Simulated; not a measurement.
Calculated with an electronic-structure code (gas phase, PBE0-D4/def2-TZVP geometries, no zero-point term in ΔE). CCSD(T)/CBS adds triple-zeta CCSD(T) − MP2 to the extrapolated MP2 energy (def2 sets, frozen cores). Functionals use def2-TZVPP. B3LYP here is the variant with VWN-RPA as its local correlation; programs differ in this. One conformer a species, not always the lowest.

Consider the isomerisation: `CC(C)C=O` → `C=CCCO`.

`CC(C)C=O`:

Z-matrix (Å, degrees):
```
C
C 1 1.527
H 1 1.093 2 110.7
H 1 1.091 2 110.5 3 119.5
H 1 1.093 2 111.7 3 -120.5
C 2 1.515 1 113.1 3 -58.1
C 2 1.505 1 109.1 3 67.8
H 2 1.101 1 107.4 3 -179.3
H 6 1.092 2 110.6 1 60.5
H 6 1.092 2 110.6 1 -59.4
H 6 1.091 2 111.3 1 179.7
O 7 1.200 2 125.4 1 -126.5
H 7 1.114 2 114.3 1 53.1
```

`C=CCCO`:

Z-matrix (Å, degrees):
```
C
C 1 1.498
C 1 1.516 2 114.9
H 1 1.098 2 108.8 3 -123.0
H 1 1.096 2 108.9 3 122.3
C 2 1.328 1 126.5 3 14.1
H 2 1.088 1 115.3 3 -166.1
O 3 1.410 1 112.7 2 65.4
H 3 1.092 1 109.6 2 -176.7
H 3 1.100 1 110.1 2 -59.3
H 6 1.083 2 121.0 1 179.4
H 6 1.086 2 122.6 1 0.5
H 8 0.962 3 107.6 1 -50.2
```

| level | ΔE (kJ/mol) |
| --- | --- |
| B3LYP-D4 | 64.3 |
| ωB97M-V | 63.8 |
| B2PLYP | 66.9 |
| CCSD/def2-TZVPP | 63.2 |
| CCSD(T)/def2-TZVPP | 63.3 |
| HF/def2-QZVPP | 69.1 |
| MP2/def2-QZVPP | 64.3 |
| SCS-MP2/def2-QZVPP | 65.6 |

What does CCSD(T)/CBS give? (Estimate.)

The calculation gave: +58.7 kJ/mol. The listed levels differ from it by 5.6, 5.1, 8.2, 4.5, 4.6, 10.4, 5.6, 6.9 kJ/mol.

Largest T1 diagnostic among the species: 0.012.

CCSD(T)/CBS has its own doubt, a few kJ/mol and more with outer-core shells, so smaller differences from it don't rank the levels.

Wall times of runs on species here (13 atoms): PBE0-D4/def2-TZVPP single point (2 runs), 2.1 to 2.8 s each; B3LYP-D4/def2-TZVPP single point (2 runs), 3.4 to 4.6 s each; wB97M-V/def2-TZVPP single point (2 runs), 7.5 to 12 s each; MP2/def2-QZVPP single point (2 runs), 20 to 35 s each; PBE0-D4/def2-TZVP vibrational analysis, 2.2 min; CCSD(T)/def2-TZVPP single point (2 runs), 1.7 to 3.7 min each. They ran on 4 threads of Arm Neoverse V1 or Intel Xeon Platinum 8375C. The hosts were shared, so the times are rough. The program was a development build.
